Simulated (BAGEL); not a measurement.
**doublet C3H4FN+ at 3 levels**

Wanted: a comparison of 3 runs (UHF/3-21G, ROHF/6-31G*, UHF/6-31G*) of doublet C3H4FN+. 

Program for the calculation: BAGEL 1.2.2.

1 further run of the same task is left out (set aside as unsound or not needed). Runs told in other sessions of the task aren't counted.

## Step 1: The molecule

C3H4FN+: 9 atoms, total charge +1, spin state doublet. SMILES of the parent species: `FC1=CCN1`. The coordinates come from a PBE0-D4/def2-TZVP relaxation. That shape belongs to the parent species and isn't relaxed for this state.

Bond lengths: F1–C2 1.313 Å, C2–C3 1.333 Å, C3–C4 1.512 Å, C2–N5 1.396 Å, C4–N5 1.502 Å, C3–H6 1.076 Å, C4–H7 1.092 Å, C4–H8 1.091 Å, N5–H9 1.016 Å. Some angles: F1–C2–C3 136.4°, F1–C2–N5 123.2°, C3–C2–N5 100.2°, C2–C3–C4 86.7°, C3–C4–N5 88.0°, C2–N5–C4 84.8°, C2–C3–H6 137.0°, C4–C3–H6 135.5°, C3–C4–H7 115.8°, C3–C4–H8 116.7°.

## Step 2: A single-point energy at UHF/3-21G (density fitting with qzvpp-jkfit) (run 1)

Input file calc.json:

```json
{ "bagel" : [

{
  "title" : "molecule",
  "basis" : "3-21g",
  "df_basis" : "qzvpp-jkfit",
  "angstrom" : true,
  "geometry" : [
    { "atom" : "F", "xyz" : [    1.074100,    1.340400,    1.583300 ] },
    { "atom" : "C", "xyz" : [    0.534800,    0.590000,    0.650300 ] },
    { "atom" : "C", "xyz" : [    0.975100,   -0.222700,   -0.310100 ] },
    { "atom" : "C", "xyz" : [   -0.478000,   -0.458100,   -0.654900 ] },
    { "atom" : "N", "xyz" : [   -0.837800,    0.551700,    0.397600 ] },
    { "atom" : "H", "xyz" : [    1.920400,   -0.469500,   -0.760200 ] },
    { "atom" : "H", "xyz" : [   -0.865700,   -1.453500,   -0.427700 ] },
    { "atom" : "H", "xyz" : [   -0.805100,   -0.135800,   -1.645100 ] },
    { "atom" : "H", "xyz" : [   -1.429100,    0.211100,    1.149900 ] }
  ]
},
{
  "title" : "uhf",
  "charge" : 1,
  "nopen" : 1
},
{
  "title" : "print",
  "file" : "orbitals.molden",
  "orbitals" : true
}

]}
```

On the command line:

```sh
$ BAGEL_NUM_THREADS=1 BAGEL calc.json > calc.out
```

What it wrote:

```text
* using 1 threads per process

  ===============================================================
  ===============================================================

  *** Geometry ***

  { "atom" : "F", "xyz" : [      2.029755,      2.532989,      2.992003 ] },
  { "atom" : "C", "xyz" : [      1.010626,      1.114938,      1.228889 ] },
  { "atom" : "C", "xyz" : [      1.842672,     -0.420842,     -0.586004 ] },
[... 5 lines of this table left out ...]
  { "atom" : "H", "xyz" : [     -2.700608,      0.398921,      2.172996 ] },

  Number of auxiliary basis functions:      451

  Since a DF basis is specified, we compute 2- and 3-index integrals:
    o Being stored without compression. Storage requirement is 0.010 GB

  Number of basis functions:       53
  Number of electrons      :       38

    * METHOD: MOLECULE                             0.12

  *** Open-shell HF ***

  === Nuclear Repulsion ===
   170.0031622901

      * DIIS with orbital gradients will be used.

  === UHF iteration (3-21g) ===
      0       -267.79733805          0.04531150           0.04
      1       -267.90165420          0.02786503           0.04
      2       -267.92578490          0.01756166           0.04
[... 26 lines of this table left out ...]
     29       -267.94637520          0.00000001           0.04
    * SCF iteration converged.

    * S^2 (UHF) is 0.9061

    * Permanent dipole moment:
           (    0.826837,     1.177838,     0.726983) a.u.

    * METHOD: UHF                                  1.26

    * METHOD: PRINT                                0.01

  ===============================================================
```

Wall time 1.5 s (1 thread of Arm Neoverse V2, shared host).

## Step 3: A single-point energy at ROHF/6-31G(d) (density fitting with qzvpp-jkfit, spherical functions) (run 2)

Input file job.json:

```json
{ "bagel" : [

{
  "title" : "molecule",
  "basis" : "6-31gs.json",
  "df_basis" : "qzvpp-jkfit",
  "angstrom" : "true",
  "geometry" : [
    { "atom" : "F", "xyz" : [       1.074100,       1.340400,       1.583300 ] },
    { "atom" : "C", "xyz" : [       0.534800,       0.590000,       0.650300 ] },
    { "atom" : "C", "xyz" : [       0.975100,      -0.222700,      -0.310100 ] },
    { "atom" : "C", "xyz" : [      -0.478000,      -0.458100,      -0.654900 ] },
    { "atom" : "N", "xyz" : [      -0.837800,       0.551700,       0.397600 ] },
    { "atom" : "H", "xyz" : [       1.920400,      -0.469500,      -0.760200 ] },
    { "atom" : "H", "xyz" : [      -0.865700,      -1.453500,      -0.427700 ] },
    { "atom" : "H", "xyz" : [      -0.805100,      -0.135800,      -1.645100 ] },
    { "atom" : "H", "xyz" : [      -1.429100,       0.211100,       1.149900 ] }
  ]
},

{
  "title" : "rohf",
  "charge" : 1,
  "nopen" : 1
},

{
  "title" : "print",
  "file" : "orbitals.molden",
  "orbitals" : "true"
}

]}
```

The basis set 6-31G* is read from a file made from the Basis Set Exchange's data (not shown).

On the command line:

```sh
$ BAGEL_NUM_THREADS=1 BAGEL job.json > job.out
```

What it wrote:

```text
* using 1 threads per process

  ===============================================================
  ===============================================================

  *** Geometry ***

  { "atom" : "F", "xyz" : [      2.029755,      2.532989,      2.992003 ] },
  { "atom" : "C", "xyz" : [      1.010626,      1.114938,      1.228889 ] },
  { "atom" : "C", "xyz" : [      1.842672,     -0.420842,     -0.586004 ] },
[... 5 lines of this table left out ...]
  { "atom" : "H", "xyz" : [     -2.700608,      0.398921,      2.172996 ] },

  Number of auxiliary basis functions:      451

  Since a DF basis is specified, we compute 2- and 3-index integrals:
    o Being stored without compression. Storage requirement is 0.022 GB

  Number of basis functions:       78
  Number of electrons      :       38

    * METHOD: MOLECULE                             0.16

  *** Open-shell HF ***

  === Nuclear Repulsion ===
   170.0031622901

      * DIIS with orbital gradients will be used.

  === ROHF iteration (6-31gs.json) ===
      0       -269.26119359          0.03958359           0.06
      1       -269.38389313          0.02503387           0.07
      2       -269.41682010          0.01652731           0.07
[... 16 lines of this table left out ...]
     19       -269.44250842          0.00000001           0.07
    * SCF iteration converged.

    * S^2 (ROHF) is 0.7500

    * Permanent dipole moment:
           (    0.094992,     1.214352,     0.628164) a.u.

    * METHOD: ROHF                                 1.41

    * METHOD: PRINT                                0.01

  ===============================================================
```

Run time: 1.7 s. Hardware: 1 thread of Arm Neoverse V2, shared host.

## Step 4: A single-point energy at UHF/6-31G(d) (density fitting with qzvpp-jkfit, spherical functions) (run 3)

calc.json, as its differences from that of step 2:

```diff
@@ -4,3 +4,3 @@
   "title" : "molecule",
-  "basis" : "3-21g",
+  "basis" : "6-31gs.json",
   "df_basis" : "qzvpp-jkfit",
```

The basis set 6-31G* is read from a file made from the Basis Set Exchange's data (not shown).

On the command line:

```sh
$ BAGEL_NUM_THREADS=1 BAGEL calc.json > calc.out
```

What it wrote:

```text
* using 1 threads per process

  ===============================================================
  ===============================================================

  *** Geometry ***

  { "atom" : "F", "xyz" : [      2.029755,      2.532989,      2.992003 ] },
  { "atom" : "C", "xyz" : [      1.010626,      1.114938,      1.228889 ] },
  { "atom" : "C", "xyz" : [      1.842672,     -0.420842,     -0.586004 ] },
[... 5 lines of this table left out ...]
  { "atom" : "H", "xyz" : [     -2.700608,      0.398921,      2.172996 ] },

  Number of auxiliary basis functions:      451

  Since a DF basis is specified, we compute 2- and 3-index integrals:
    o Being stored without compression. Storage requirement is 0.022 GB

  Number of basis functions:       78
  Number of electrons      :       38

    * METHOD: MOLECULE                             0.16

  *** Open-shell HF ***

  === Nuclear Repulsion ===
   170.0031622901

      * DIIS with orbital gradients will be used.

  === UHF iteration (6-31gs.json) ===
      0       -269.26119359          0.03958359           0.06
      1       -269.38739922          0.02492384           0.07
      2       -269.42131975          0.01629406           0.07
[... 26 lines of this table left out ...]
     29       -269.44769316          0.00000001           0.07
    * SCF iteration converged.

    * S^2 (UHF) is 0.8008

    * Permanent dipole moment:
           (    0.344756,     1.151783,     0.631952) a.u.

    * METHOD: UHF                                  2.03

    * METHOD: PRINT                                0.01

  ===============================================================
```

Wall time 2.4 s (1 thread of Arm Neoverse V2, shared host).

## Step 5: Overview of the runs

```tsv
run	level	energy (Eh)	⟨S²⟩	wall time
1	UHF/3-21G (density fitting with qzvpp-jkfit)	-267.946375	0.906	1.5 s
2	ROHF/6-31G* (density fitting with qzvpp-jkfit, spherical functions)	-269.442508	0.750	1.7 s
3	UHF/6-31G* (density fitting with qzvpp-jkfit, spherical functions)	-269.447693	0.801	2.4 s
```

## Step 6: Summary of results

| quantity | value |
| --- | --- |
| run 3: total energy | -269.44769 Eh |
| run 3: ⟨S²⟩ | 0.801 |

In words: Spin contamination of the reference: run 1 ⟨S²⟩ = 0.91. All runs together took 5.6 s, the longest 2.4 s.
